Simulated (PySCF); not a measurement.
A species of formula C4H8F2 has this rotational fingerprint, computed with CAM-B3LYP/def2-SVPD in PySCF (dipole) on a GFN2-xTB geometry, gas phase:

```
Rotational constants : A = 4756, B = 2758, C = 2391 MHz
Dipole components    : |μa| = 1.98 D, |μb| = 0.16 D, |μc| = 1.21 D
Inertial defect      : -78.14 u·Å²
κ                    : -0.69
```

Problem. Which structure is it? (One computed conformer of each.)
A. `[CH3:1][CH:2]([CH3:3])[CH:4]([F:5])[F:6]` with C1–C2–C4–F5 -56° ((CH3)2CHCHF2)
B. `[CH3:1][C@@H:2]([F:3])[C@@H:4]([CH3:5])[F:6]` with C1–C2–C4–C5 49°
C. `[CH3:1][C:2]([CH3:3])([F:4])[CH2:5][F:6]` with C1–C2–C5–F6 -61°

Solution. A. It is CC(C)C(F)F, an asymmetric top, point group C1. The candidates at the same level (rigid rotor, commonest isotopes):

```
              SMILES  A (MHz)  B (MHz)  C (MHz)  μa (D)  μb (D)  μc (D)  Δ (u·Å²)  point group           rotor
C[C@@H](F)[C@@H](C)F     4637     2944     1954    0.00    3.23    0.00    -21.96           C2  asymmetric top
          CC(C)(F)CF     4568     2616     2596    0.05    0.04    0.55   -109.12            –               –
          CC(C)C(F)F     4756     2758     2391    1.98    0.16    1.21    -78.14           C1  asymmetric top
```

`C[C@@H](F)[C@@H](C)F` has C 18 % too low; `CC(C)(F)CF` has C 9 % too high. No structure here is proved a minimum.

Run times: 3 timed runs behind this (TDDFT CAM-B3LYP/def2-SVPD; inputs of 14 atoms) took 30 to 35 s of wall time each, on one thread of Arm Neoverse V1 (where recorded). Some hosts were shared with other jobs.
